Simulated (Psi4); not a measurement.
# UM05/jun-cc-pVTZ (density fitting) run of CH2BN− (SMILES [BH2-]C#N), part 2 of 2

Psi4 1.11. The steps go on from the part before.

### 3 The distorted shape at the same level

calc.inp

```
memory 1.6 GB

molecule mol {
  -1 2
  B     -0.98822283     0.35762122    -0.54727224
  C      1.41364742    -0.60137699     0.69766421
  N      3.33905913    -1.44045130     1.66770976
  H     -1.69337035    -0.54841175    -2.40932333
  H     -2.06414407     2.08570773     0.46870310
  units bohr
}

set {
  reference uks
  scf_type  mem_df
}

E, wfn = energy("m05/jun-cc-pVTZ", return_wfn=True)
oeprop(wfn, "MBIS_CHARGES", "DIPOLE")
```

Started as:

```console
psi4 -n 1 calc.inp calc.out
```

calc.out:

```text
Psi4 1.11 release

   => Loading Basis Set <=

    Name: JUN-CC-PVTZ
    Role: ORBITAL
    Keyword: BASIS

         ---------------------------------------------------------
                                   SCF
                              UKS Reference
                        1 Threads,   1525 MiB Core
         ---------------------------------------------------------

  ==> Geometry <==

    Molecular point group: c1
    Full point group: C1

    Geometry (in Bohr), charge = -1, multiplicity = 2:

       Center              X                  Y                   Z               Mass
    ------------   -----------------  -----------------  -----------------  -----------------
         B           -2.245121983499     0.918776465842    -1.155659114859    11.009305360000
         C            0.156748266501    -0.040221744158     0.089277335141    12.000000000000
         N            2.082159976501    -0.879296054158     1.059322885141    14.003074004430
         H           -2.950269503499     0.012743495842    -3.017710204859     1.007825032230
         H           -3.321043223499     2.646862975842    -0.139683774859     1.007825032230

  Running in c1 symmetry.

  Rotational constants: A =      7.76163  B =      0.30786  C =      0.29612 [cm^-1]
  Rotational constants: A = 232687.78658  B =   9229.43760  C =   8877.53723 [MHz]
  Nuclear repulsion =   44.963676704617725

  Charge       = -1
  Multiplicity = 2
  Electrons    = 21
  Nalpha       = 11
  Nbeta        = 10

  ==> Algorithm <==

  SCF Algorithm Type is MEM_DF.
  DIIS enabled.
  MOM disabled.
  Fractional occupation disabled.
  Guess Type is SAD.
  Energy threshold   = 1.00e-06
  Density threshold  = 1.00e-06
  Integral threshold = 1.00e-12

  ==> Primary Basis <==

  Basis Set: JUN-CC-PVTZ
    Blend: JUN-CC-PVTZ
    Number of shells: 51
    Number of basis functions: 145
    Number of Cartesian functions: 165
    Spherical Harmonics?: true
    Max angular momentum: 3

  ==> DFT Potential <==

   => LibXC <=

    Version 7.1.2

   => Composite Functional: M05 <=

    Deriv               =              1
    GGA                 =           TRUE
    Meta                =           TRUE

    Exchange Hybrid     =           TRUE
    MP2 Hybrid          =          FALSE

   => Exchange Functionals <=

    1.0000   XC_HYB_MGGA_X_M05

   => Exact (HF) Exchange <=

    0.2800               HF

   => Correlation Functionals <=

    1.0000    XC_MGGA_C_M05

   => LibXC Density Thresholds  <==

    XC_MGGA_C_M05:  1.00E-15
    XC_HYB_MGGA_X_M05:  1.00E-15

   => Molecular Quadrature <=

    Radial Scheme          =       TREUTLER
    Pruning Scheme         =           NONE
    Nuclear Scheme         =       TREUTLER

    Blocking Scheme        =         OCTREE
    BS radius alpha        =              1
    Pruning alpha          =              1
    Radial Points          =             75
    Spherical Points       =            302
    Total Points           =         110206
    Total Blocks           =            880
    Max Points             =            256
    Max Functions          =            145
    Weights Tolerance      =       1.00E-15

   => Loading Basis Set <=

    Name: (JUN-CC-PVTZ AUX)
    Role: JKFIT
    Keyword: DF_BASIS_SCF

  ==> Integral Setup <==

  DFHelper Memory: AOs need 0.059 GiB; user supplied 0.091 GiB.
  SCF_SUBTYPE=INCORE selected. In-core MEM_DF algorithm will be used.
  Using in-core AOs.

  ==> MemDFJK: Density-Fitted J/K Matrices <==

    J tasked:                   Yes
    K tasked:                   Yes
    wK tasked:                   No
    Memory [MiB]:                93
    Algorithm:                 Core
    Schwarz Cutoff:           1E-12
    Mask sparsity (%):       0.4376
    Fitting Condition:        1E-10

   => Auxiliary Basis Set <=

  Basis Set: (JUN-CC-PVTZ AUX)
    Blend: JUN-CC-PVTZ-JKFIT
    Number of shells: 107
    Number of basis functions: 345
    Number of Cartesian functions: 418
    Spherical Harmonics?: true
    Max angular momentum: 4

  Cached 100.0% of DFT collocation blocks in 1.026 [GiB].

  Minimum eigenvalue in the overlap matrix is 1.0281953275E-04.
  Reciprocal condition number of the overlap matrix is 1.3503406902E-05.
    Using symmetric orthogonalization.

  ==> Pre-Iterations <==

  SCF Guess: Superposition of Atomic Densities via on-the-fly atomic UHF (no occupation information).

   -------------------------
    Irrep   Nso     Nmo
   -------------------------
     A        145     145
   -------------------------
    Total     145     145
   -------------------------

  ==> Iterations <==

                           Total Energy        Delta E     RMS |[F,P]|

   @DF-UKS iter SAD:  -117.83628930901229   -1.17836e+02   0.00000e+00
   @DF-UKS iter   1:  -118.60670994179100   -7.70421e-01   4.25991e-03 ADIIS/DIIS
   @DF-UKS iter   2:  -118.23228560951641    3.74424e-01   6.31056e-03 ADIIS/DIIS
   @DF-UKS iter   3:  -118.82667560084857   -5.94390e-01   1.60222e-03 ADIIS/DIIS
   @DF-UKS iter   4:  -118.84214103528231   -1.54654e-02   1.17521e-03 ADIIS/DIIS
   @DF-UKS iter   5:  -118.85637344605442   -1.42324e-02   2.04947e-04 ADIIS/DIIS
   @DF-UKS iter   6:  -118.85691167374772   -5.38228e-04   7.60534e-05 DIIS
   @DF-UKS iter   7:  -118.85702394389627   -1.12270e-04   2.39419e-05 DIIS
   @DF-UKS iter   8:  -118.85704221703413   -1.82731e-05   9.39131e-06 DIIS
   @DF-UKS iter   9:  -118.85704702793038   -4.81090e-06   4.86917e-06 DIIS
   @DF-UKS iter  10:  -118.85704914219053   -2.11426e-06   2.42994e-06 DIIS
   @DF-UKS iter  11:  -118.85704980923158   -6.67041e-07   6.64594e-07 DIIS
  Energy and wave function converged.

  ==> Post-Iterations <==

   Electrons on quadrature grid:
      Nalpha   =   10.9999798505 ; deviation = -2.015e-05
      Nbeta    =   10.0000017085 ; deviation = 1.709e-06
      Ntotal   =   20.9999815590 ; deviation = -1.844e-05

   @Spin Contamination Metric:   1.052211401E-02
   @S^2 Expected:                7.500000000E-01
   @S^2 Observed:                7.605221140E-01
   @S   Expected:                5.000000000E-01
   @S   Observed:                5.000000000E-01

    Orbital Energies [Eh]
    ---------------------

    Alpha Occupied:

       1A    -14.152059     2A    -10.034960     3A     -6.541283
       4A     -0.675505     5A     -0.383380     6A     -0.227204
       7A     -0.182387     8A     -0.153893     9A     -0.152170
      10A     -0.114045    11A      0.028895

    Alpha Virtual:

      12A      0.115337    13A      0.118661    14A      0.122215
      15A      0.134126    16A      0.187053    17A      0.207060
      18A      0.210838    19A      0.218360    20A      0.241151
      21A      0.253803    22A      0.259929    23A      0.271147
      24A      0.273132    25A      0.276234    26A      0.278243
      27A      0.296823    28A      0.314085    29A      0.360077
      30A      0.373908    31A      0.406895    32A      0.424086
      33A      0.450956    34A      0.450974    35A      0.455398
      36A      0.458301    37A      0.495706    38A      0.497557
      39A      0.525040    40A      0.582904    41A      0.598012
      42A      0.629817    43A      0.654119    44A      0.663238
      45A      0.676176    46A      0.714394    47A      0.728778
      48A      0.746044    49A      0.770970    50A      0.779635
      51A      0.783643    52A      0.823069    53A      0.838268
      54A      0.884771    55A      0.913653    56A      0.936038
      57A      1.005624    58A      1.066735    59A      1.090274
      60A      1.129517    61A      1.144718    62A      1.155823
      63A      1.167617    64A      1.188282    65A      1.248833
      66A      1.272050    67A      1.337812    68A      1.360182
      69A      1.367313    70A      1.500988    71A      1.590873
      72A      1.635212    73A      1.668322    74A      1.681912
      75A      1.702455    76A      1.721569    77A      1.787369
      78A      1.889356    79A      1.923217    80A      2.018100
      81A      2.035067    82A      2.062976    83A      2.125761
      84A      2.187617    85A      2.204665    86A      2.234042
      87A      2.248782    88A      2.255183    89A      2.277640
      90A      2.533433    91A      2.545088    92A      2.632264
      93A      2.667340    94A      2.725624    95A      2.742212
      96A      2.829268    97A      2.924004    98A      2.928631
      99A      3.050016   100A      3.088239   101A      3.111487
     102A      3.175612   103A      3.324043   104A      3.338674
     105A      3.345800   106A      3.467277   107A      3.495260
     108A      3.603235   109A      3.629407   110A      3.684294
     111A      3.698307   112A      3.816520   113A      3.848043
     114A      3.922378   115A      4.014608   116A      4.036327
     117A      4.165807   118A      4.181923   119A      4.186622
     120A      4.197092   121A      4.249031   122A      4.249851
     123A      4.455477   124A      4.483876   125A      4.565078
     126A      4.591798   127A      4.608321   128A      4.763029
     129A      4.820404   130A      4.821760   131A      4.937340
     132A      4.956927   133A      5.000127   134A      5.004129
     135A      5.275065   136A      5.299812   137A      5.308658
     138A      5.631244   139A      5.684652   140A      5.837536
     141A      5.841756   142A      6.114248   143A      9.095835
     144A     10.941086   145A     14.047325

    Beta Occupied:

       1A    -14.148319     2A    -10.035759     3A     -6.540664
       4A     -0.662955     5A     -0.366102     6A     -0.218055
       7A     -0.175958     8A     -0.144632     9A     -0.128191
      10A     -0.109071

    Beta Virtual:

      11A      0.129111    12A      0.135074    13A      0.136426
      14A      0.146681    15A      0.151570    16A      0.194237
      17A      0.214797    18A      0.220144    19A      0.226188
      20A      0.251139    21A      0.267480    22A      0.281539
      23A      0.284398    24A      0.288339    25A      0.291520
      26A      0.307287    27A      0.315319    28A      0.326387
      29A      0.385847    30A      0.389579    31A      0.417041
      32A      0.421445    33A      0.452324    34A      0.456788
      35A      0.467376    36A      0.482542    37A      0.506104
      38A      0.516844    39A      0.544303    40A      0.584305
      41A      0.606884    42A      0.630691    43A      0.662137
      44A      0.668354    45A      0.681663    46A      0.718761
      47A      0.741999    48A      0.754254    49A      0.777055
      50A      0.783916    51A      0.790796    52A      0.834111
      53A      0.837722    54A      0.889228    55A      0.927033
      56A      0.935211    57A      1.004326    58A      1.075065
      59A      1.095459    60A      1.136616    61A      1.144575
      62A      1.156297    63A      1.169850    64A      1.180146
      65A      1.254502    66A      1.283743    67A      1.323190
      68A      1.360293    69A      1.381205    70A      1.501336
      71A      1.596101    72A      1.639652    73A      1.682172
      74A      1.690540    75A      1.694408    76A      1.732511
      77A      1.784071    78A      1.895633    79A      1.940390
      80A      2.034051    81A      2.065576    82A      2.081562
      83A      2.136030    84A      2.211380    85A      2.228803
      86A      2.257840    87A      2.260968    88A      2.270580
      89A      2.315572    90A      2.537734    91A      2.546851
      92A      2.660462    93A      2.683586    94A      2.729556
      95A      2.756098    96A      2.835687    97A      2.927069
      98A      2.937573    99A      3.058712   100A      3.094027
     101A      3.127871   102A      3.167954   103A      3.329253
     104A      3.343050   105A      3.376958   106A      3.471102
     107A      3.494952   108A      3.632790   109A      3.652189
     110A      3.693875   111A      3.733557   112A      3.829999
     113A      3.859806   114A      3.934106   115A      4.034692
     116A      4.045926   117A      4.176879   118A      4.201433
     119A      4.202908   120A      4.204004   121A      4.219309
     122A      4.243470   123A      4.476974   124A      4.489165
     125A      4.527119   126A      4.593591   127A      4.596892
     128A      4.709014   129A      4.807421   130A      4.810892
     131A      4.921497   132A      4.936259   133A      5.013711
     134A      5.015938   135A      5.225844   136A      5.282547
     137A      5.317346   138A      5.640703   139A      5.663450
     140A      5.844094   141A      5.863271   142A      6.107785
     143A      9.118585   144A     10.938600   145A     14.060170

    Final Occupation by Irrep:
              A
    DOCC [    10 ]
    SOCC [     1 ]
    NA   [    11 ]
    NB   [    10 ]

  @DF-UKS Final Energy:  -118.85704980923158

   => Energetics <=

    Nuclear Repulsion Energy =             44.9636767046177255
    One-Electron Energy =                -253.0742836184983275
    Two-Electron Energy =                 101.7840622457702011
    DFT Exchange-Correlation Energy =     -12.5305051411211963
    Empirical Dispersion Energy =           0.0000000000000000
    VV10 Nonlocal Energy =                  0.0000000000000000
    Total Energy =                       -118.8570498092315830

  UHF NO Occupations:
  HONO-2 :    9  A 1.9987564
  HONO-1 :   10  A 1.9970551
  HONO-0 :   11  A 1.0000000
  LUNO+0 :   12  A 0.0029449
  LUNO+1 :   13  A 0.0012436
  LUNO+2 :   14  A 0.0005167
  LUNO+3 :   15  A 0.0002292

Computation Completed

Properties will be evaluated at   0.000000,   0.000000,   0.000000 [a0]

Properties computed using the SCF density matrix

 Multipole Moments:

 ------------------------------------------------------------------------------------
     Multipole            Electronic (a.u.)      Nuclear  (a.u.)        Total (a.u.)
 ------------------------------------------------------------------------------------

 L = 1.  Multiply by 2.5417464519 to convert [e a0] to [Debye]
 Dipole X            :          2.2029870           -1.9813132            0.2216738
 Dipole Y            :         -0.9611188            0.8570860           -0.1040328
 Dipole Z            :          1.0732157           -0.9847653            0.0884504
 Magnitude           :                                                    0.2603566

 ------------------------------------------------------------------------------------

	total time  =         25 seconds =       0.42 minutes

Properties will be evaluated at   0.000000,   0.000000,   0.000000 [a0]
OEProp: No title given, name of density matrix used for the following properties is 'SCF alpha density'

 Multipole Moments:

 ------------------------------------------------------------------------------------
     Multipole            Electronic (a.u.)      Nuclear  (a.u.)        Total (a.u.)
 ------------------------------------------------------------------------------------

 L = 1.  Multiply by 2.5417464519 to convert [e a0] to [Debye]
 Dipole X            :          2.2029870           -1.9813132            0.2216738
 Dipole Y            :         -0.9611188            0.8570860           -0.1040328
 Dipole Z            :          1.0732157           -0.9847653            0.0884504
 Magnitude           :                                                    0.2603566

 ------------------------------------------------------------------------------------
  ==> Computing MBIS Charges <==

  Electron Count from Grid (Expected Number): 20.99998 (21.00000)
  Difference: -0.00002

  MBIS Charges: (a.u.)
   Center  Symbol  Z      Pop.       Charge
      1       B    5    5.588178   -0.588178
      2       C    6    5.706169    0.293831
      3       N    7    7.647437   -0.647437
      4       H    1    1.021355   -0.021355
      5       H    1    1.036843   -0.036843

  MBIS Dipoles: [e a0]
   Center  Symbol  Z        X           Y           Z
      1       B    5   -0.000203   -0.010581   -0.010046
      2       C    6    0.040506   -0.016315    0.022831
      3       N    7    0.012649   -0.011891    0.003946
      4       H    1   -0.014784   -0.024968   -0.046597
      5       H    1   -0.020544    0.040511    0.028513

  MBIS Quadrupoles: [e a0^2]
   Center  Symbol  Z      XX        XY        XZ        YY        YZ        ZZ
      1       B    5   -7.7856   -0.2946    0.2404   -7.9020    0.2813   -7.7779
      2       C    6   -4.0228    0.0881   -0.1367   -3.7440    0.1380   -3.7516
      3       N    7   -5.5071    0.1118   -0.1416   -5.2556    0.0931   -5.2689
      4       H    1   -0.6590   -0.0183   -0.0039   -0.6643   -0.0023   -0.6848
      5       H    1   -0.7179    0.0073    0.0222   -0.7388   -0.0016   -0.7104

  MBIS Octupoles: [e a0^3]
   Center  Symbol  Z      XXX       XXY       XXZ       XYY       XYZ       XZZ       YYY       YYZ       YZZ       ZZZ
      1       B    5    1.1162    0.5305   -0.7479    0.7560    0.4815    0.4974   -1.4408    0.3677   -0.3305    1.2806
      2       C    6    0.0680   -0.0119    0.0352   -0.0321   -0.0513   -0.0226    0.0135    0.0224   -0.0421   -0.0596
      3       N    7   -0.6068    0.0101   -0.0422   -0.2240   -0.0340   -0.2076    0.2674   -0.1295    0.0809   -0.3874
      4       H    1   -0.0028   -0.0014   -0.0126    0.0104    0.0068   -0.0039   -0.0161   -0.0077   -0.0074   -0.0060
      5       H    1    0.0065    0.0083   -0.0044   -0.0002    0.0047    0.0128   -0.0129    0.0077    0.0058    0.0193

  MBIS Radial Moments:
   Center  Symbol  Z      [a0^2]      [a0^3]      [a0^4]
      1       B    5   23.465531   91.705553   487.856246
      2       C    6   11.518434   27.279371   79.354643
      3       N    7   16.031644   38.156533   112.702462
      4       H    1    2.008147    4.025373    9.737776
      5       H    1    2.167113    4.496759   11.285564

  MBIS Valence Widths: [a0]
   Center  Symbol  Z     Width
      1       B    5    0.699594
      2       C    6    0.488982
      3       N    7    0.472250
      4       H    1    0.407749
      5       H    1    0.419766

  MBIS Valence Charges: (a.u.)
   Center  Symbol  Z     Charge
      1       B    5   -3.831172
      2       C    6   -4.056433
      3       N    7   -5.975555
      4       H    1   -1.021355
      5       H    1   -1.036843

    Psi4 run time: 0:00:29.11
```

Wall time 31 s (1 thread of Intel Xeon Platinum 8488C (Sapphire Rapids), shared host); peak memory 1.3 GiB.

Atomic charges (e):

```tsv
atom	MBIS
B1	-0.588
C2	+0.294
N3	-0.647
H4	-0.021
H5	-0.037
```

### 4 Outcome

The summary covers parts 1 to 2.

At UM05/jun-cc-pVTZ (density fitting):

| quantity | value |
| --- | --- |
| first shape: total energy | -118.86051 Eh |
| first shape: HOMO energy (highest over α and β) | 0.83 eV |
| first shape: LUMO energy (lowest over α and β) | 3.14 eV |
| first shape: ⟨S²⟩ | 0.760 |
| distorted shape: total energy | -118.85705 Eh |
| distorted shape: HOMO energy (highest over α and β) | 0.79 eV |
| distorted shape: LUMO energy (lowest over α and β) | 3.14 eV |
| distorted shape: ⟨S²⟩ | 0.761 |
| energy change with the atoms displaced | 0.094 eV |

What this shows: With the atoms displaced the energy rises by 0.09 eV (9.1 kJ/mol). The first shape isn't relaxed at this level, so the change isn't measured from a minimum. The HOMO (first shape) lies at positive energy, 0.83 eV; only total energies tell whether the electron is bound. The HOMO (distorted shape) lies at positive energy, 0.79 eV; only total energies tell whether the electron is bound.
